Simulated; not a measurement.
Zinc-blende HgSe, treated with r²SCAN0 (plane waves, PAW).

Run with plane-wave cutoff 520 eV, 8×8×8 k mesh, Fermi–Dirac smearing 0.01 eV, scalar-relativistic PAW data made under PBE.

The cell is scaled about its equilibrium volume:

```json
[
 {"V (Å³/atom)": "27.427", "P (GPa)": "3.25", "direct gap at Γ (eV)": "0.579"},
 {"V (Å³/atom)": "28.149", "P (GPa)": "1.52", "direct gap at Γ (eV)": "0.528"},
 {"V (Å³/atom)": "28.984", "P (GPa)": "-0.20", "direct gap at Γ (eV)": "0.469"},
 {"V (Å³/atom)": "29.593", "P (GPa)": "-1.28", "direct gap at Γ (eV)": "0.427"},
 {"V (Å³/atom)": "30.314", "P (GPa)": "-2.40", "direct gap at Γ (eV)": "0.378"}
]
```

A straight line through the gaps at Γ against ln V gives a volume deformation potential dE_g(Γ)/d ln V of -2.0 eV: the gap at Γ widens under compression.

Spin–orbit coupling is not included; with these elements it can move the gap by several tenths of an eV or more.
